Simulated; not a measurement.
# AlPH (doublet): trial inputs and their diagnosis at distance Al1–P2 = 2.144 Å

2 inputs are run for AlPH (doublet) as typed; the log has to tell whether the result can be used and what must change.

Method: the settings change from run to run; program: unnamed code, Gaussian basis.

24 further runs of the same task are left out: 22 that didn't finish, 2 set aside as unsound or not needed.

## Step 1: What is computed

The geometry derives from a PBE0/def2-TZVP stationary point (not a proven minimum). One bond is set to the value named and the two fragments are kept rigid.

3 atoms, charge 0, spin multiplicity 2.

Atoms are counted from 1 here; the program's logs count them from 0.

Bond lengths: Al1–P2 2.144 Å, Al1–H3 1.581 Å. Angles: P2–Al1–H3 180.0°.

## Step 2: Input 1

in.yaml reads:

```yaml
crystal:
  periodic: [false, false, false]
  atoms:
    - {symbol: Al, position_ang: [0.000000, 0.000000, 0.187600]}
    - {symbol: P, position_ang: [0.000000, 0.000000, -1.956600]}
    - {symbol: H, position_ang: [0.000000, 0.000000, 1.769000]}
basis:
  gaussian: {orbitals: 6-31G}
correlation: {active_space: {window: {electrons: 3, orbitals: 3}}}
accuracy: high
scf: {lower_state_search: light}
magnetization: {spin_polarized: true, initial_magnetization: 1}
```

Started as:

```bash
$ dft run in.yaml --threads 1 --pin off --events-out ev --progress --plain --max-ram 2393MiB
```

What it wrote:

```text
Error: invalid value for `correlation.active_space`: it starts from restricted Hartree–Fock orbitals; set hamiltonian.xc: hf without magnetization.spin_polarized
```

It took 0.03 s on 1 thread of Arm Neoverse V1, shared host.

Diagnosis: The run was refused. An active space is asked on unrestricted orbitals. Fix: drop spin_polarized: true.

## Step 3: Input 2

in.yaml reads:

```yaml
crystal:
  periodic: [false, false, false]
  atoms:
    - {symbol: Al, position_ang: [0.000000, 0.000000, 0.187600]}
    - {symbol: P, position_ang: [0.000000, 0.000000, -1.956600]}
    - {symbol: H, position_ang: [0.000000, 0.000000, 1.769000]}
basis:
  gaussian: {orbitals: 6-31G}
magnetization: {spin_polarized: false, initial_magnetization: 1}
correlation: {method: fic_mrcisd_q, electrons: outside_noble_gas, active_space: {window: {electrons: 3, orbitals: 3}, states: [{multiplicity: 2, weights: [1, 1]}], root: 2}}
accuracy: high
```

Launched as before.

What it wrote:

```text
Error: the active space averages no state 2, counted from zero
```

It took 0.03 s on 1 thread of Arm Neoverse V1, shared host.

Diagnosis: The run was refused. The root asked for lies beyond the states averaged. To mend it, average more states or name a lower root.

## Step 4: Summary

```tsv
input	level	ended	cause	time
1	CASSCF(3,3)/6-31G	refused	an active space is asked on unrestricted orbitals	0.03 s
2	MRCISD+Q(3,3)/6-31G	refused	the root asked for lies beyond the states averaged	0.03 s
```

2 refused.
